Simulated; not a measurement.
Starting geometry of a relaxation: [acetaldehyde]+ (intended: bonds 1 C–C, 4 C–H, 1 C–O), all coordinates scaled by 1.25.

```xyz
7

C     -0.7751    -0.0378    -0.2229
C      1.0244     0.0134     0.2789
O      2.0179    -1.0864     0.0719
H     -1.0309     0.9864    -1.0814
H     -1.5534     0.1457     0.8780
H     -1.0770    -1.2236    -0.8121
H      1.3942     1.2022     0.8876
```
Charge +1, spin multiplicity 2.

Question: Does this structure survive relaxation with PBE0-D3(BJ)/def2-TZVP, unrestricted, and what comes out?

Answer: After 13 energy evaluations the energy has fallen by 148.0 kcal/mol and the intended bonds are there. Against the start: Newly counted as bonds: C1–C2 (1.87 → 1.49 Å), C1–H4 (1.36 → 1.10 Å), C1–H5 (1.36 → 1.10 Å), C1–H6 (1.36 → 1.09 Å), C2–H7 (1.39 → 1.12 Å). The end point (Cs): minimum.

Final geometry:
```xyz
7

C     -0.6426    -0.0527    -0.1939
C      0.7879     0.0289     0.2225
O      1.5947    -0.8396     0.0649
H     -0.8095     0.7981    -0.8673
H     -1.2318     0.1187     0.7164
H     -0.8656    -1.0077    -0.6631
H      1.1671     0.9542     0.7207
```

At the end point <S²> = 0.76. Bonds are judged by distance (1.2 times the sum of covalent radii, 1.32 for bridging hydrogen, 1.5 where pieces are held stiffly; atoms across a flat four-ring of two O, N, S or halogen bridges, and doubly bridged s-block atoms, are not joined).
